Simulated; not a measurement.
A nudged elastic band was laid between two geometries of CH6BN + H2 (11 atoms, charge 0, multiplicity 1).

These are results of RKS B3LYP-D4/6-31G* in the program, not measurements.

```json
{"movable images": "7", "climbing image": "yes", "spring": "5.0 eV/Å²", "optimiser": "quadratic models (default)", "start path": "through a guess of the saddle point", "force threshold": "0.05 eV/Å", "iteration limit": "60", "end points": "relaxed"}
```

Initial state:

```xyz
11
Properties=species:S:1:pos:R:3
B -0.173 0.588 0.206
N -0.086 0.138 1.528
H -0.848 -0.325 2.007
H 0.737 0.256 2.103
H 0.796 1.135 -0.247
C -1.479 0.389 -0.656
H -2.296 -0.120 -0.128
H -1.859 1.358 -1.009
H -1.255 -0.189 -1.563
H 0.601 -3.271 0.989
H 0.502 -2.534 1.009
```

Final state:

```xyz
11
Properties=species:S:1:pos:R:3
B -0.022 -0.571 -0.050
N 0.023 -0.397 1.620
H -0.803 -0.811 2.054
H 0.051 0.589 1.885
H 1.021 -0.059 -0.408
C -1.356 0.183 -0.554
H -2.288 -0.242 -0.146
H -1.369 1.262 -0.329
H -1.438 0.100 -1.645
H -0.028 -1.777 -0.201
H 0.847 -0.852 2.014
```

(1) What changes between the two ends?

(2) What energy profile does the band end with?

(3) What is the geometry of the highest image?

The band took 15 iterations and roughly 90 core-seconds.

Answers

(1) Bonds broken: H10–H11. Bonds formed: B1–H10, N2–H11. CH6BN + H2 becomes CH8BN.

(2) It converged. The highest image is number 4 of 0 to 8, 1.95 eV above the first end and 1.74 eV above the last; the last end lies 0.22 eV above the first. Neighbouring images differ by up to 1.5 eV, so the band resolves the path poorly. A vibrational analysis at the climbing image gives one clearly imaginary mode, 1456i cm⁻¹: a first-order saddle point. The orbitals stay closed-shell, which can raise the energy where a bond breaks towards radicals; this wasn't checked here.

```json
{"image": "0", "path coordinate (Å)": "0.00", "energy (eV)": "0.00", "H10–H11 (Å)": "0.74", "B1–H10 (Å)": "4.01", "N2–H11 (Å)": "2.79"}
{"image": "1", "path coordinate (Å)": "0.87", "energy (eV)": "0.00", "H10–H11 (Å)": "0.74", "B1–H10 (Å)": "3.67", "N2–H11 (Å)": "2.84"}
{"image": "2", "path coordinate (Å)": "1.74", "energy (eV)": "0.06", "H10–H11 (Å)": "0.74", "B1–H10 (Å)": "3.02", "N2–H11 (Å)": "2.65"}
{"image": "3", "path coordinate (Å)": "2.62", "energy (eV)": "0.46", "H10–H11 (Å)": "0.75", "B1–H10 (Å)": "2.21", "N2–H11 (Å)": "2.16"}
{"image": "4", "path coordinate (Å)": "3.49", "energy (eV)": "1.95", "H10–H11 (Å)": "0.99", "B1–H10 (Å)": "1.40", "N2–H11 (Å)": "1.38"}
{"image": "5", "path coordinate (Å)": "4.12", "energy (eV)": "0.73", "H10–H11 (Å)": "1.69", "B1–H10 (Å)": "1.24", "N2–H11 (Å)": "1.02"}
{"image": "6", "path coordinate (Å)": "4.76", "energy (eV)": "0.31", "H10–H11 (Å)": "2.31", "B1–H10 (Å)": "1.21", "N2–H11 (Å)": "1.02"}
{"image": "7", "path coordinate (Å)": "5.39", "energy (eV)": "0.25", "H10–H11 (Å)": "2.42", "B1–H10 (Å)": "1.22", "N2–H11 (Å)": "1.02"}
{"image": "8", "path coordinate (Å)": "6.03", "energy (eV)": "0.22", "H10–H11 (Å)": "2.55", "B1–H10 (Å)": "1.22", "N2–H11 (Å)": "1.02"}
```

(3) 
```xyz
11
Properties=species:S:1:pos:R:3
B 0.008 -0.193 0.165
N -0.055 -0.300 1.746
H -0.969 -0.249 2.182
H 0.658 0.175 2.285
H 1.014 0.342 -0.212
C -1.378 0.074 -0.565
H -2.200 -0.547 -0.184
H -1.670 1.123 -0.413
H -1.319 -0.089 -1.648
H 0.314 -1.543 -0.045
H 0.237 -1.367 0.929
```

Run time: 87 s on 1 thread of AMD EPYC 9R45 96-Core Processor (Zen 5) (shared host), peak memory 0.14 GiB.
